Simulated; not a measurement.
Stretching the F1–H2 bond in HF (multiplicity 1 held). Energies count from the point at 0.925 Å.


Restricted levels (R-, RO-) in cc, def2 and unpolarised 6-31G sets keep to the state of the molecule at rest. U- levels take the lowest unrestricted solution at each point, which mixes spins at long bonds. Active spaces are followed from rest. Curves can end on different states.

Correlated levels freeze the cores.

Codes used: unnamed code (Gaussian orbitals). Each number belongs to the level named beside it.

### Question
Give the energy at R = 3.698 Å at the level FIC-MRCISD+Q on CASSCF(8,5)/cc-pVTZ.

### Answer
569 kJ/mol

### Question
Predict the energy at R = 3.698 Å from U-CCSD(T)/cc-pVTZ.

### Answer
573 kJ/mol

### Question
Give the energy at R = 3.698 Å at the level R-PBE/cc-pVTZ.

### Answer
719 kJ/mol

Doubts at one or more of the structures used: a restricted determinant that unrestricted orbitals would lower (R-PBE/cc-pVTZ); a spin-contaminated determinant (U-CCSD(T)/cc-pVTZ).

The program is a first-principles code.
